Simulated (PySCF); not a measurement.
Species: C5H7F.
Numbering: `[CH3:1][C@@H:2]1[CH:3]=[CH:4][C@H:5]1[F:6]`

Probes without a nucleus sit at each ring's centroid and 1 Å off its mean plane on both sides; NICS is minus the shielding there, NICSzz its component along the normal. Level: GIAO PBE0/pcSseg-1 (PySCF, non-relativistic, gas phase) on the GFN2-xTB geometry, one conformer.

Ring bond lengths (Å), with Mayer bond orders in brackets: C2–C3 1.511 (1.01), C3–C4 1.330 (1.79), C4–C5 1.505 (1.01), C5–C2 1.556 (0.97).

Question: What do the NICS probes read (ppm)?

Answer: 
```json
{"ring": "C2–C3–C4–C5", "type": "4-membered carbocycle; formal bonds 1 double, 3 single", "NICS(0)": "0.6", "NICS(1), two faces": "-4.2 / -1.2", "NICS(1)zz, two faces": "-0.9 / 3.0", "rms pucker (Å)": "0.02", "centre to ring atoms, mean (Å)": "1.04"}
```

Question: What can be read from them?

Answer: 
- C2–C3–C4–C5: mean NICS(1)zz 1.1 ppm, near zero. C2, C5 have four or more neighbours, so the value isn't read as a sign of a π ring current. The two faces differ by 3.9 ppm, so no symmetry operation interchanges them.

Question: What is the mean of the two in-plane components of NICS at the first NICS(1) probe listed for ring C2–C3–C4–C5, 1 Å off the ring?

Answer: The isotropic value is a third of the trace: (3 × -4.2 − (-0.9))/2 = -5.9 ppm.

Question: Give the inner angles of the rings and the Hirshfeld charges of the ring atoms.

Answer: 
- C2–C3–C4–C5: C2 84.9° (-0.031 e), C3 94.9° (-0.031 e), C4 93.7° (-0.059 e), C5 86.4° (+0.059 e); sum 359.9° against 360° for a flat convex ring.

Question: What are the shieldings of the ring atoms and their hydrogens in the same run (means over atoms taken as equivalent)?

Answer: 
```tsv
atoms	environment	σ isotropic (ppm)
C2	allylic carbon	136.4
C3	alkene CH carbon	32.9
C4	alkene CH carbon	42.5
C5	sp3 C–F carbon	90.9
H on C2	methine hydrogen	28.71
H on C3	vinylic hydrogen	25.07
H on C4	vinylic hydrogen	25.32
H on C5	methine hydrogen	26.78
```

Run time: the PBE0/pcSseg-1 NMR shielding run behind this (13 atoms in its input) took 12 s on one thread (processor not recorded).
